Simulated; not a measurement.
**One shape, several levels: [PH2]− (phosphanide)**

Wanted: a comparison of 6 runs (PBE0/3-21G, SVWN5/3-21G, wB97M-V/3-21G, B2PLYP/6-31G*, BLYP/6-31G*, MP2/3-21G) of [PH2]− (phosphanide). 

The calculation is run with an electronic-structure code.

2 further runs of the same task are left out: 2 that didn't finish.

## (1) The structure to begin with

The species is [PH2]− (3 atoms), meant as a singlet with charge -1. As SMILES, `[PH2-]`. The H2–P1 distance was set to 3.363 Å, away from the relaxed value. At this shape a bond of the SMILES string is far longer than usual.

Bond lengths: P1–H3 1.345 Å.

## (2) The energy at PBE0/3-21G (run 1)

File run.yaml:

```yaml
crystal:
  periodic: [false, false, false]
  atoms:
    - symbol: P
      position_ang: [1.088916, -2.219282, 0.364930]
    - symbol: H
      position_ang: [0.105590, 0.990220, 0.165130]
    - symbol: H
      position_ang: [-0.014504, -2.622352, -0.290300]
basis:
  gaussian:
    orbitals: 3-21G.json
total_charge: -1
hamiltonian:
  xc: {name: PBE0}
accuracy: high
```

The basis set 3-21G is read from a file made from the Basis Set Exchange's data (not shown).

The run is started by

```bash
$ dft run run.yaml --threads 1 --pin off --max-ram 2610MiB --events-out events.jsonl --progress --plain --runs-dir runs
```

Output:

```text
Warning: RAYON_NUM_THREADS=1 ignored (pool sized by the plan → 1); use --threads N
Functional definition: PBE0
  name "PBE0"
  parameter a = 0.25
  parameter kappa = 0.804
  parameter beta = 0.06672455060314922
  exchange = (1 - a)*pbe_x(kappa = kappa, mu = beta*pi^2/3) + a*exact_x
  correlation = pbe_c(beta = beta)
311 factors; integrals over basis functions are off by at most 3.5e-9 eV
mean field evaluation 1: about -9262.0406 eV, gradient 1.9e1 eV
mean field evaluation 2: about -9248.7165 eV, gradient 3.9e1 eV
mean field evaluation 4: about -9265.0646 eV, gradient 5.4e0 eV
mean field evaluation 8: about -9265.2775 eV, gradient 2.1e-1 eV
mean field evaluation 16: about -9265.2778 eV, gradient 4.8e-6 eV
mean field -9265.27776824 eV, -340.4926777521 hartree, gradient 4.6e-8 eV, S^2 0.000000; 1 other end points of the search recorded, 0 dependent functions left out
reference -9265.27776970 eV, -340.4926778056 hartree; 9, 9 occupied and 8, 8 virtual orbitals, 311 factors
Total energy: -9265.27776970 eV, -340.4926778056 hartree
```

Run time: 0.56 s. Hardware: 1 thread of Arm Neoverse V1, shared host.

## (3) A single-point energy at SVWN5/3-21G (run 2)

Edit run.yaml of step 2 so:

```diff
@@ -14,3 +14,3 @@
 hamiltonian:
-  xc: {name: PBE0}
+  xc: {name: SVWN5}
 accuracy: high
```

The basis set 3-21G is read from a file made from the Basis Set Exchange's data (not shown).

The run is started by

```bash
$ dft run run.yaml --threads 1 --pin off --max-ram 2610MiB --events-out events.jsonl --progress --plain --runs-dir runs
```

Output:

```text
Warning: RAYON_NUM_THREADS=1 ignored (pool sized by the plan → 1); use --threads N
Functional definition: SVWN5
  name "SVWN5"
  exchange = slater_x
  correlation = vwn5_c
311 factors; integrals over basis functions are off by at most 3.5e-9 eV
mean field evaluation 1: about -9230.1262 eV, gradient 2.0e1 eV
mean field evaluation 2: about -9215.3215 eV, gradient 4.5e1 eV
mean field evaluation 4: about -9228.9982 eV, gradient 1.5e1 eV
mean field evaluation 8: about -9234.1226 eV, gradient 2.2e-3 eV
mean field evaluation 16: about -9229.2269 eV, gradient 1.3e1 eV
mean field -9234.12262526 eV, -339.3477473653 hartree, gradient 3.3e-8 eV, S^2 0.000000; 0 other end points of the search recorded, 0 dependent functions left out
reference -9234.12262712 eV, -339.3477474336 hartree; 9, 9 occupied and 8, 8 virtual orbitals, 311 factors
Total energy: -9234.12262712 eV, -339.3477474336 hartree
```

Wall time 0.38 s (1 thread of Arm Neoverse V1, shared host).

Runs 3 to 5 aren't shown in full; the table further down has their settings and results.

## (4) The energy at MP2/3-21G (run 6)

File molecule.yaml:

```yaml
crystal:
  periodic: [false, false, false]
  atoms:
    - {symbol: P, position_ang: [1.088916, -2.219282, 0.364930]}
    - {symbol: H, position_ang: [0.105590, 0.990220, 0.165130]}
    - {symbol: H, position_ang: [-0.014504, -2.622352, -0.290300]}
basis:
  gaussian:
    orbitals: 3-21G.json
total_charge: -1
magnetization:
  spin_polarized: false
  initial_magnetization: 0
correlation:
  method: mp2
  frozen_orbitals: {H: 0, P: 5}
accuracy: high
```

The basis set 3-21G is read from a file made from the Basis Set Exchange's data (not shown).

The run is started by

```bash
$ dft run molecule.yaml --threads 1 --pin off --max-ram 2610MiB --events-out events.jsonl --progress --plain --runs-dir runs
```

Output:

```text
Warning: RAYON_NUM_THREADS=1 ignored (pool sized by the plan → 1); use --threads N
Functional definition: HF
  name "HF"
  exchange = exact_x
  correlation = 0
311 factors; integrals over basis functions are off by at most 3.5e-9 eV
mean field evaluation 1: about -9248.8113 eV, gradient 1.7e1 eV
mean field evaluation 2: about -9248.8124 eV, gradient 1.7e1 eV
mean field evaluation 4: about -9250.4447 eV, gradient 1.5e0 eV
mean field evaluation 8: about -9250.4595 eV, gradient 1.5e-3 eV
mean field evaluation 16: about -9250.3873 eV, gradient 2.6e0 eV
mean field -9250.45950045 eV, -339.9481164549 hartree, gradient 8.6e-8 eV, S^2 0.000000; 2 other end points of the search recorded, 0 dependent functions left out; unrestricted orbitals would lower it
mean field evaluation 32: about -9252.3982 eV, gradient 3.5e-2 eV
unrestricted determinant -9252.39830844 eV, -340.0193663342 hartree, S^2 0.9630
5 core orbitals not correlated: weight in the atoms' cores, before any rotation towards them, 1.000 or more for the frozen orbitals, at most 0.000 for the correlated occupied ones
reference -9250.45950045 eV, -339.9481164549 hartree; 4, 4 occupied and 8, 8 virtual orbitals, 311 factors
second order -2.03502271 eV of doubles, -0.00000000 eV of singles
Total energy: -9252.49452316 eV, -340.0229021599 hartree
```

Wall time 0.14 s (1 thread of Arm Neoverse V1, shared host).

## (5) The series

| run | level | frozen core orbitals | energy (Eh) | wall time |
| --- | --- | --- | --- | --- |
| 1 | PBE0/3-21G | – | -340.492678 | 0.56 s |
| 2 | SVWN5/3-21G | – | -339.347747 | 0.38 s |
| 3 | wB97M-V/3-21G | – | -340.583199 | 6.9 s |
| 4 | B2PLYP/6-31G* (spherical functions) | 5 | -342.211968 | 1.1 s |
| 5 | BLYP/6-31G* (spherical functions) | – | -342.367580 | 0.71 s |
| 6 | MP2/3-21G | 5 | -340.022902 | 0.14 s |

## (6) What came out

| quantity | value |
| --- | --- |
| run 6: total energy | -340.02290 Eh |
| run 6: correlation energy (5 core orbitals frozen) | -74.8 mEh |

What this shows: Totals of different functionals can't be ranked against each other. In runs 4, 6 the log says that unrestricted orbitals would lower the reference, so the values rest on an unstable closed-shell determinant (other closed-shell runs at this shape may share the fault). All runs together took 9.8 s, the longest 6.9 s.
